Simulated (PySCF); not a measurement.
Compound: 2-fluoropropene, C3H5F.
Atom-mapped SMILES: `[CH2:1]=[C:2]([CH3:3])[F:4]` (hydrogens: H5, H6 on C1; H7, H8, H9 on C3)

The same species was optimised twice, with GFN2-xTB and with PBE0-D3(BJ)/def2-SVP (PySCF), and the same property calculations (PySCF, gas phase) were run on both structures.

| coordinate | GFN2-xTB | PBE0-D3(BJ)/def2-SVP | change |
| --- | --- | --- | --- |
| C1–H5 (Å) | 1.073 | 1.090 | +0.017 |
| C1–H6 (Å) | 1.075 | 1.091 | +0.016 |
| C2–F4 (Å) | 1.357 | 1.341 | -0.016 |
| C3–H7 (Å) | 1.089 | 1.102 | +0.013 |
| C3–H8 (Å) | 1.085 | 1.097 | +0.012 |
| C3–H9 (Å) | 1.089 | 1.102 | +0.013 |
| C1=C2 (Å) | 1.318 | 1.330 | +0.012 |
| C2–C3 (Å) | 1.488 | 1.485 | -0.003 |
| H5–C1–H6 (°) | 117.9 | 119.2 | +1.3 |
| C2–C1–H6 (°) | 121.3 | 120.6 | -0.7 |
| C2–C3–H8 (°) | 110.5 | 111.2 | +0.7 |
| C1–C2–F4 (°) | 119.2 | 119.8 | +0.6 |
| H7–C3–H9 (°) | 107.7 | 107.1 | -0.6 |
| C2–C1–H5 (°) | 120.8 | 120.2 | -0.6 |
| H7–C3–H8 (°) | 109.5 | 109.0 | -0.5 |
| H8–C3–H9 (°) | 109.5 | 109.0 | -0.5 |

Rotational constants: A = 10187, B = 9105, C = 4955 MHz (GFN2-xTB) against A = 10204, B = 9108, C = 4962 MHz (PBE0-D3(BJ)/def2-SVP). Point groups within 0.08 Å: Cs and Cs. Atoms that the bonding makes alike are paired by their places after alignment.

On the GFN2-xTB structure: lowest singlet, TDDFT (eV) 7.04 [CAM-B3LYP/def2-SVPD]; lowest triplet, Tamm–Dancoff (eV) 4.51 [CAM-B3LYP/def2-SVPD]; isotropic polarisability (au) 39.1 [CAM-B3LYP/def2-SVPD]; HOMO (eV) -8.82 [CAM-B3LYP/def2-SVPD]; LUMO (eV) 1.35 [CAM-B3LYP/def2-SVPD]; dipole (D) 1.71 [CAM-B3LYP/def2-SVPD]; HOMO (eV) -7.37 [PBE0/pcSseg-1]; LUMO (eV) 0.59 [PBE0/pcSseg-1]; dipole (D) 1.65 [PBE0/pcSseg-1]; GIAO shielding of C1 (ppm) 91.4 [PBE0/pcSseg-1]; GIAO shielding of C2 (ppm) 11.9 [PBE0/pcSseg-1]; GIAO shielding of C3 (ppm) 165.9 [PBE0/pcSseg-1]; GIAO shielding of F4 (ppm) 256.7 [PBE0/pcSseg-1]; C1s of C1 (eV) 290.25 [delta-SCF UKS SCAN, pcX-2 on the ionised atom, pcseg-1 elsewhere, spin-free X2C]; C1s of C2 (eV) 293.05 [delta-SCF UKS SCAN, pcX-2 on the ionised atom, pcseg-1 elsewhere, spin-free X2C]; C1s of C3 (eV) 291.38 [delta-SCF UKS SCAN, pcX-2 on the ionised atom, pcseg-1 elsewhere, spin-free X2C]; F1s of F4 (eV) 692.79 [delta-SCF UKS SCAN, pcX-2 on the ionised atom, pcseg-1 elsewhere, spin-free X2C].

What do these properties become on the PBE0-D3(BJ)/def2-SVP structure?

| property | level | on GFN2-xTB | on PBE0-D3(BJ)/def2-SVP | change |
| --- | --- | --- | --- | --- |
| lowest singlet, TDDFT (eV) | CAM-B3LYP/def2-SVPD | 7.04 | 6.96 | -0.08 |
| lowest triplet, Tamm–Dancoff (eV) | CAM-B3LYP/def2-SVPD | 4.51 | 4.39 | -0.12 |
| isotropic polarisability (au) | CAM-B3LYP/def2-SVPD | 39.1 | 39.7 | +0.6 |
| HOMO (eV) | CAM-B3LYP/def2-SVPD | -8.82 | -8.73 | +0.09 |
| LUMO (eV) | CAM-B3LYP/def2-SVPD | 1.35 | 1.35 | 0.00 |
| dipole (D) | CAM-B3LYP/def2-SVPD | 1.71 | 1.62 | -0.09 |
| energy, GFN2-xTB geometry as zero (kcal/mol) | CAM-B3LYP/def2-SVPD | 0.0 | -0.3 | -0.3 |
| HOMO (eV) | PBE0/pcSseg-1 | -7.37 | -7.29 | +0.08 |
| LUMO (eV) | PBE0/pcSseg-1 | 0.59 | 0.54 | -0.05 |
| dipole (D) | PBE0/pcSseg-1 | 1.65 | 1.56 | -0.09 |
| energy, GFN2-xTB geometry as zero (kcal/mol) | PBE0/pcSseg-1 | 0.0 | -0.1 | -0.1 |
| GIAO shielding of C1 (ppm) | PBE0/pcSseg-1 | 91.4 | 89.1 | -2.3 |
| GIAO shielding of C2 (ppm) | PBE0/pcSseg-1 | 11.9 | 11.7 | -0.2 |
| GIAO shielding of C3 (ppm) | PBE0/pcSseg-1 | 165.9 | 164.2 | -1.7 |
| GIAO shielding of F4 (ppm) | PBE0/pcSseg-1 | 256.7 | 258.1 | +1.4 |
| C1s of C1 (eV) | delta-SCF UKS SCAN, pcX-2 on the ionised atom, pcseg-1 elsewhere, spin-free X2C | 290.25 | 290.30 | +0.05 |
| C1s of C2 (eV) | delta-SCF UKS SCAN, pcX-2 on the ionised atom, pcseg-1 elsewhere, spin-free X2C | 293.05 | 293.07 | +0.02 |
| C1s of C3 (eV) | delta-SCF UKS SCAN, pcX-2 on the ionised atom, pcseg-1 elsewhere, spin-free X2C | 291.38 | 291.41 | +0.03 |
| F1s of F4 (eV) | delta-SCF UKS SCAN, pcX-2 on the ionised atom, pcseg-1 elsewhere, spin-free X2C | 692.79 | 692.95 | +0.16 |

The heavy atoms differ by 0.009 Å rms after alignment. Among all bonds C1–H5, C1–H6 and C2–F4 change most and about equally (-0.016 to +0.017 Å). Changes are differences of the printed values. Neither structure is proved a minimum here.

Time and hardware: 7 timed runs behind this (inputs of 9 atoms) took 4.3 to 22 s of wall time each (median 13 s), on one thread of Arm Neoverse V1 (where recorded). For example: PBE0/pcSseg-1 NMR shielding (2 runs), 4.3 to 7.9 s each; TDDFT CAM-B3LYP/def2-SVPD (2 runs), 8.5 to 14 s each; PBE0-D3(BJ)/def2-SVP geometry optimisation, 13 s. This isn't a like-for-like benchmark. Some hosts were shared with other jobs, which can slow a run.
